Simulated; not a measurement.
Strength of the C–H bond: C3H5 → C3H4 + H

Species: C3H5 `C=[C]C`, doublet; C3H4 (propyne) `C#CC`, singlet; H atom, doublet. 

Shapes, held fixed at every level: PBE0-D4/def2-TZVP. Programs: an electronic-structure code. The zero-point and thermal change to 298 K, harmonic and unscaled (PBE0-D4/def2-TZVP), is -20.4 kJ/mol.

```json
{"level": "HF/def2-SVP", "kind": "Hartree–Fock", "ΔH(298 K) (kJ/mol)": "+163.3", "core time (sum over the molecules)": "–"}
{"level": "SPW92/def2-TZVPP", "kind": "LDA", "ΔH(298 K) (kJ/mol)": "+181.6", "core time (sum over the molecules)": "3.5 s"}
{"level": "PBE-D4/def2-TZVPP", "kind": "GGA", "ΔH(298 K) (kJ/mol)": "+164.1", "core time (sum over the molecules)": "7.6 s"}
{"level": "r2SCAN-D4/def2-TZVPP", "kind": "meta-GGA", "ΔH(298 K) (kJ/mol)": "+181.7", "core time (sum over the molecules)": "13 s"}
{"level": "BHLYP-D4/def2-TZVPP", "kind": "global hybrid", "ΔH(298 K) (kJ/mol)": "+175.6", "core time (sum over the molecules)": "8.4 s"}
{"level": "PBE0-D4/def2-TZVPP", "kind": "global hybrid", "ΔH(298 K) (kJ/mol)": "+171.5", "core time (sum over the molecules)": "7.7 s"}
{"level": "B2PLYP/def2-TZVPP", "kind": "double hybrid", "ΔH(298 K) (kJ/mol)": "+151.3", "core time (sum over the molecules)": "12 s"}
```

B2PLYP/def2-TZVPP gives ΔH(298 K) = +151.3 kJ/mol; the levels span +151.3 to +181.7. A fragment pairs its electrons up again, so this isn't a typical strength of such a bond. The median of the levels is +171.5. No measured value is set beside it here. Spin contamination: C3H5 (⟨S²⟩ up to 0.91). Open shells run unrestricted unless RO is named. Core time is wall time times threads, on shared x86 and Arm servers, and rough.

Timing: 23 timed runs behind this (inputs of 7 to 11 atoms) took 0.4 to 58 s of wall time each (median 2.4 s), on 2 to 4 threads of Arm Neoverse V1 or Intel Xeon Platinum 8488C (where recorded). Of these: PBE-D4/def2-TZVPP single point (3 runs, 7 to 11 atoms), 0.7 to 2.4 s each; PBE0-D4/def2-TZVP vibrational analysis (2 runs, 7 to 8 atoms), 21 to 58 s each. Each time covers all that its run computed. Some hosts were shared with other jobs. The program was a development build.
